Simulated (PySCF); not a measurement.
Compound: vinyl formate, C3H4O2.
SMILES: `C=COC=O`

Method used: TDDFT CAM-B3LYP/def2-SVPD, vertical, gas phase, core orbitals frozen in the response in PySCF 2.14.0, density-fitted response routines. Isolated species at its GFN2-xTB geometry (one conformer only). Torsions of this conformer, `[CH2:1]=[CH:2][O:3][CH:4]=[O:5]`: C1–C2–O3–C4 180°, C2–O3–C4–O5 0°.

```json
{"state": "S1", "E (eV)": "5.79", "λ (nm)": "214.1", "ν̃ (cm⁻¹)": "46710", "f": "0.0017", "symmetry": "–", "main configurations (H = HOMO, L = LUMO)": "H-1→L (80%), H-1→L+2 (17%)"}
{"state": "S2", "E (eV)": "6.62", "λ (nm)": "187.3", "ν̃ (cm⁻¹)": "53400", "f": "0.426", "symmetry": "A′", "main configurations (H = HOMO, L = LUMO)": "H→L (97%)"}
{"state": "S3", "E (eV)": "7.51", "λ (nm)": "165.1", "ν̃ (cm⁻¹)": "60560", "f": "0.052", "symmetry": "A″", "main configurations (H = HOMO, L = LUMO)": "H→L+1 (76%), H→L+3 (20%)"}
{"state": "S4", "E (eV)": "7.92", "λ (nm)": "156.5", "ν̃ (cm⁻¹)": "63880", "f": "0.083", "symmetry": "A′", "main configurations (H = HOMO, L = LUMO)": "H→L+2 (96%)"}
{"state": "S5", "E (eV)": "8.22", "λ (nm)": "150.7", "ν̃ (cm⁻¹)": "66340", "f": "0.0018", "symmetry": "–", "main configurations (H = HOMO, L = LUMO)": "H-3→L (33%), H→L+4 (28%), H→L+3 (18%)"}
{"state": "S6", "E (eV)": "8.26", "λ (nm)": "150.1", "ν̃ (cm⁻¹)": "66640", "f": "0.0007", "symmetry": "–", "main configurations (H = HOMO, L = LUMO)": "H-3→L (51%), H→L+3 (18%), H→L+4 (11%)"}
{"state": "S7", "E (eV)": "8.36", "λ (nm)": "148.2", "ν̃ (cm⁻¹)": "67470", "f": "0.0000", "symmetry": "–", "main configurations (H = HOMO, L = LUMO)": "H→L+4 (50%), H→L+3 (35%)"}
{"state": "S8", "E (eV)": "8.52", "λ (nm)": "145.6", "ν̃ (cm⁻¹)": "68690", "f": "0.0009", "symmetry": "–", "main configurations (H = HOMO, L = LUMO)": "H-1→L+2 (72%), H-1→L (15%)"}
```

Triplets (Tamm–Dancoff): T1 4.25 eV, H→L (71%), H→L+2 (23%); T2 5.25 eV, H-1→L (77%), H-1→L+2 (21%); T3 5.93 eV, H→L+2 (42%), H-2→L (32%), H→L (14%).

The lowest singlet comes at 214 nm (559 kJ/mol) in the ultraviolet; it is very weak; its leading configuration is HOMO-1→LUMO (80%). The most intense listed level is S2 at 6.62 eV (187 nm, f = 0.426), 0.83 eV above S1. Löwdin shares by element: HOMO carbon 64% or more, oxygen 24%; LUMO carbon 59%, oxygen 18% or more (atoms not listed hold the other 23%). The oscillator strengths of these states sum to 0.566; summed over the whole spectrum of an exact calculation they would give the number of electrons, 38 (Thomas–Reiche–Kuhn). Weighted by f, the mean energy of these states is 6.90 eV. Of the 8 states listed, 3 reach f = 0.01 and 1 stays under 0.0005. Symmetry labels in Cs follow from the direction of the transition dipole and are given only for states with f of 0.002 or more. Only the lowest 8 singlets were computed, as vertical energies without vibronic structure.

The TDDFT CAM-B3LYP/def2-SVPD run behind this (9 atoms in its input) took 14 s (wall time) on one thread (processor not recorded).
